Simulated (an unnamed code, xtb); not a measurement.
Two isomers of C5H7N

We compare a, `Cn1cccc1`, a singlet, with b, `C=C(C#N)CC`, a singlet. Both are isolated molecules in the gas phase, relaxed with PBE0-D3(BJ)/def2-SVP; each stands in its lowest conformer found.

Quicker runs give these differences E(b) − E(a): GFN2-xTB +39.2 kcal/mol; HF/STO-3G +10.1 kcal/mol (at GFN2-xTB geometries); r2SCAN-D4/def2-SVP +18.4 kcal/mol (at GFN2-xTB geometries).

**Question.** Estimate E(b) − E(a) at the level CCSD(T)/def2-SVP + ΔMP2/def2-TZVPP.

**Answer.** Calculated at CCSD(T)/def2-SVP + ΔMP2/def2-TZVPP: E(b) − E(a) = +6.5 kcal/mol, so structure a lies lower.

The same difference at several levels:

```tsv
level	geometry	E(b) − E(a) (kcal/mol)	departure from the last row (kcal/mol)	job, with rough time for the two
GFN2-xTB	GFN2-xTB	+39.2	+32.7	optimisation
HF/STO-3G	GFN2-xTB	+10.1	+3.6	single point, 0.24 s
r2SCAN-D4/def2-SVP	GFN2-xTB	+18.4	+11.9	single point, 2.9 s
PBE0-D3(BJ)/def2-SVP	PBE0-D3(BJ)/def2-SVP	+20.6	+14.1	optimisation, 16 s
HF/def2-SVP	PBE0-D3(BJ)/def2-SVP	+5.1	−1.5	part of the CCSD(T) run
MP2/def2-SVP	PBE0-D3(BJ)/def2-SVP	+9.6	+3.1	part of the CCSD(T) run
CCSD(T)/def2-SVP	PBE0-D3(BJ)/def2-SVP	+6.0	−0.5	single point
CCSD(T)/def2-SVP + ΔMP2/def2-TZVPP	PBE0-D3(BJ)/def2-SVP	+6.5		single point, 26 s
```

As drawn, b has 1 C=C, 3 C–C, 1 C≡N in place of 1 C–N, 2 C∷N, 3 C∷C (∷ is an aromatic bond). Structure a has a 5-membered ring (with an aromatic ring), b no ring.

None of the levels shown reverses the order. The largest departure from CCSD(T)/def2-SVP + ΔMP2/def2-TZVPP is that of GFN2-xTB, 32.7 kcal/mol. The last row adds to CCSD(T) the change of the MP2 difference between the two basis sets, here +0.5 kcal/mol.

With thermal terms from frequencies at re-optimised GFN2-xTB minima (ideal gas, soft modes damped towards free rotors, one conformer each, 298.15 K, 1 atm): on the last row, ΔE + ΔZPE = +5.2, ΔH = +5.9, ΔG = +4.3 kcal/mol.

The correlated steps freeze 6 core orbitals. Run with the unnamed code, xtb 6.7.1; the last row on 4 threads of Arm Neoverse V2 on a shared host.
